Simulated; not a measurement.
Born–Oppenheimer molecular dynamics of C$_{3}$H$_{8}$N$_{2}$O (14 atoms, charge 0, multiplicity 1). It starts from a rough guess of a transition structure, not a stationary point.

Method: UKS PBE0-D4/STO-3G.

```yaml
ensemble: NVE (velocity Verlet)
time_step: 0.5 fs
steps_asked: 150
starting_velocities_drawn_for: 1000 K
seed: 280825
```

First frame:

```xyz
14
Properties=species:S:1:pos:R:3
H -0.988 0.699 -1.209
O -0.883 0.549 0.058
C 0.175 -0.127 0.271
C 0.525 -0.452 1.672
C -0.197 -0.026 2.697
N 0.939 -0.527 -0.706
H 0.411 -0.135 -1.878
N -0.594 0.517 -2.475
H 1.413 -1.054 1.812
H 0.052 -0.256 3.719
H -1.077 0.573 2.523
H 1.764 -1.062 -0.482
H -1.207 -0.056 -3.033
H -0.334 1.355 -2.967
```

**Question.** What does the run give?

**Answer.** All steps were run.

```yaml
steps_done: 150
time_covered: 75 fs
mean_temperature_over_the_second_half: 677 K
spread_of_the_potential_energy_over_the_second_half: 14.1 meV per atom
mean_potential_energy_of_the_second_half_above_the_start: 36.3 meV per atom
```

The conserved energy stayed within 1.1 meV per atom of its start (net change 0.45 meV per atom), so the integration is sound. A run of 0.075 ps of so small a system gives no equilibrium averages. The orbitals were unrestricted but ended closed-shell. Limits of this set-up: minimal basis.

**Question.** What happens to the structure?

**Answer.** The planned step would form N6–H7, H1–N8 and break H1–O2, H7–N8. These pairs go: N6–H7 1.34 → 1.06 Å, H1–N8 1.34 → 1.10 Å, H1–O2 1.28 → 1.94 Å, H7–N8 1.34 → 1.69 Å. In the last frame they stand as after the step (other bonds may differ from the relaxed reactants and products). It ends as C3H5NO + H3N. Pairs count as bonded within 1.25 times the sum of covalent radii (0.12 Å more for H–H). Another seed would give other details.

**Question.** How do temperature and energy run in time?

**Answer.** 
```
time (fs)  T (K)  potential energy less start (eV)  conserved less start (meV/atom)
        0   1000                             0.000                             0.00
      3.5    671                             0.520                             0.70
        7    706                             0.466                             0.68
     10.5    893                             0.172                             0.42
       14    796                             0.326                             0.63
     17.5    708                             0.461                             0.60
       21    730                             0.422                             0.26
     24.5    694                             0.483                             0.55
       28    779                             0.353                             0.67
     31.5    780                             0.349                             0.57
       35    862                             0.217                             0.24
     38.5    836                             0.255                             0.12
       42    381                             0.975                             1.09
     45.5    785                             0.341                             0.59
       49    913                             0.138                             0.20
     52.5    628                             0.585                             0.59
       56    645                             0.559                             0.58
     59.5    602                             0.625                             0.62
       63    706                             0.462                             0.46
     66.5    760                             0.380                             0.53
       70    593                             0.640                             0.56
     73.5    597                             0.632                             0.46
```

Run time: 18 min on 1 thread of Arm Neoverse N1, with other jobs on the host, peak memory 0.15 GiB.
